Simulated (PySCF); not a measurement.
Input file for PySCF: R-MP2/6-31G* on Li2, a point of a bond scan (R = 2.994 Å).

```python
from pyscf import gto, scf, dft, mp
from pyscf.data.elements import chemcore

mol = gto.M(
    atom='''
    Li   -0.00000000   -0.00000000   -1.36104515
    Li    0.00000000    0.00000000    1.63325418
    ''',
    basis='6-31g*',
    cart=True,
    charge=0, spin=0, verbose=3, max_memory=1800)
mf = scf.RHF(mol)
mf.conv_tol = 1e-8
mf.max_cycle = 100
mf.kernel()
if not mf.converged:
    mf = mf.newton().run(mf.mo_coeff, mf.mo_occ)
pt = mp.MP2(mf, frozen=chemcore(mol)).run()
```

**Question.** Predict the final total energy.

**Answer.** -14.8857 hartree.
